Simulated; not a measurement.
Input file:

```yaml
crystal:
  periodic: [false, false, false]
  atoms:
    - {symbol: Ti, position_ang: [0.000000, 0.000000, 0.441460]}
    - {symbol: C, position_ang: [0.000000, 0.000000, -1.419602]}
    - {symbol: H, position_ang: [0.000000, -0.912483, -2.024398]}
    - {symbol: H, position_ang: [0.000000, 0.912483, -2.024398]}
basis:
  gaussian: {orbitals: def2-SVP}
total_charge: 1
magnetization: {spin_polarized: false, initial_magnetization: 3}
correlation: {method: ccsdt_q, electrons: outside_noble_gas}
```

```sh
$ dft run in.yaml --threads 1 --pin off --events-out ev --progress --plain --max-ram 2393MiB
```

Output:

```
1078 factors; integrals over basis functions are off by at most 1.6e-7 eV
mean field evaluation 1: about -24128.1560 eV, gradient 4.2e1 eV
mean field evaluation 2: about -24128.2309 eV, gradient 4.2e1 eV
mean field evaluation 4: about -24134.8766 eV, gradient 6.3e0 eV
mean field evaluation 8: about -24135.3593 eV, gradient 1.5e0 eV
mean field evaluation 16: about -24136.4047 eV, gradient 8.0e-2 eV
mean field evaluation 32: about -24122.2275 eV, gradient 5.7e1 eV
mean field evaluation 64: about -24135.1109 eV, gradient 6.6e-6 eV
mean field evaluation 96: about -24135.2706 eV, gradient 4.9e0 eV
mean field evaluation 128: about -24135.6467 eV, gradient 1.3e-6 eV
mean field evaluation 160: about -24136.2879 eV, gradient 5.7e-1 eV
...
cycle  52  -4.96837970 eV  change   -7.0e-7 eV  update   2.2e-6
cycle  53  -4.96838112 eV  change   -1.4e-6 eV  update   2.0e-6
cycle  54  -4.96838166 eV  change   -5.4e-7 eV  update   1.7e-6
cycle  55  -4.96838224 eV  change   -5.8e-7 eV  update   1.5e-6
cycle  56  -4.96838277 eV  change   -5.2e-7 eV  update   1.3e-6
cycle  57  -4.96838319 eV  change   -4.3e-7 eV  update   1.0e-6
cycle  58  -4.96838366 eV  change   -4.7e-7 eV  update   8.5e-7
cycle  59  -4.96838424 eV  change   -5.8e-7 eV  update   6.6e-7
cycle  60  -4.96838441 eV  change   -1.6e-7 eV  update   5.0e-7
cycle  61  -4.96838454 eV  change   -1.3e-7 eV  update   3.6e-7
perturbative correction -0.00843998 eV, -0.0003101636 hartree
Total energy: -24141.38164256 eV, -887.1794117478 hartree
```

Ran on 1 thread of Arm Neoverse V1, shared host: 2.2 min wall, 0.59 GiB peak host memory.
